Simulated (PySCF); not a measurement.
Bonds broken one at a time in the series allyl-X. Gas-phase values, no solvent. One relaxed conformer stands for each flexible species; it need not be the lowest. Strings in code marks are SMILES.

A: radical fragment (`C[O]`)
B: radical fragment (`[GeH3]`)
C: radical fragment (`O=[CH]`)
D: radical fragment (`[SH]`)
E: radical fragment (`[CH2][SeH]`)
F: radical fragment (`[CH2]SC`)

**Question.** Put the candidates in order of highest occupied spin orbital, lowest first, for PBE-D3(BJ)/def2-TZVP // PBE0-D4/def2-TZVP (PySCF 2.14.0).

**Answer.** D (-6.12 eV), A (-5.93 eV), B (-5.20 eV), C (-4.82 eV), E (-4.05 eV), F (-3.65 eV)
